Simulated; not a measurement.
System: diamond. Method: RPBE (plane waves, PAW).

A relaxed, unreconstructed slab of the (110) face has 24 atoms, two equal faces of 9.107 Å² each and an energy of -6043.7495 eV. A bulk cell of 4 atoms with the same orientation and in-plane k mesh has -1008.2095 eV. Energies are extrapolated to zero smearing.

Run with plane-wave cutoff 500 eV, 8×12×1 k mesh (along the axes of the cell as run), gaussian smearing 0.02 eV, scalar-relativistic PAW data made under PBE.

Worked out: γ = (E_slab − N E_bulk per atom)/2A = [-6043.7495 − 24 × (-1008.2095/4)]/(2 × 9.107) = 0.3024 eV/Å². With 16.022 J/m² per eV/Å² this is 4.84 J/m², or 2.75 eV per surface cell and face.

Note: the PAW data were made under another functional than the one run.
